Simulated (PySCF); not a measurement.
Compound: C₅H₁₁N.
Atom-mapped SMILES: `[CH3:1][C@H:2]1[CH2:3][CH2:4][N:5]1[CH3:6]`

Cartesian coordinates in Å at the GFN2-xTB level; atoms count from 1:
```
atom  x, y, z in Å
C1     1.9763    0.2397   -0.0010
C2     0.5715   -0.1703   -0.4009
C3     0.0759   -1.5539    0.0497
C4    -1.1848   -0.8355    0.5404
N5    -0.4889    0.4445    0.4077
C6    -1.2106    1.5588   -0.1400
H7     2.7069   -0.3870   -0.5078
H8     2.1595    1.2778   -0.2682
H9     2.0982    0.1323    1.0734
H10    0.4250   -0.0147   -1.4815
H11    0.6734   -1.9698    0.8563
H12   -0.0629   -2.2991   -0.7291
H13   -2.0346   -0.9468   -0.1462
H14   -1.5162   -1.0427    1.5598
H15   -2.0050    1.8394    0.5514
H16   -0.5287    2.4013   -0.2514
H17   -1.6619    1.3381   -1.1227
```

Probes without a nucleus sit at each ring's centroid and 1 Å off its mean plane on both sides; NICS is minus the shielding there, NICSzz its component along the normal. Level: GIAO PBE0/pcSseg-1 (PySCF, non-relativistic, gas phase) on the GFN2-xTB geometry, one conformer.

Ring bond lengths (Å), with Mayer bond orders in brackets: C2–C3 1.537 (1.00), C3–C4 1.532 (1.05), C4–N5 1.463 (0.95), N5–C2 1.469 (0.92).

**Question.** What do the NICS probes read (ppm)?

**Answer.** 
```tsv
ring	type	NICS(0)	NICS(1), two faces	NICS(1)zz, two faces	rms pucker (Å)	centre to ring atoms, mean (Å)
C2–C3–C4–N5	4-membered ring with N; formal bonds all single	-4.0	-1.2 / -0.9	3.7 / 2.0	0.09	1.06
```

**Question.** What can be read from them?

**Answer.** 
- C2–C3–C4–N5: mean NICS(1)zz 2.8 ppm, near zero. C2, C3, C4 have four or more neighbours; no verdict on aromaticity is drawn.

The PBE0/pcSseg-1 NMR shielding run behind this (17 atoms in its input) needed 17 s (wall time) on one thread (processor not recorded).
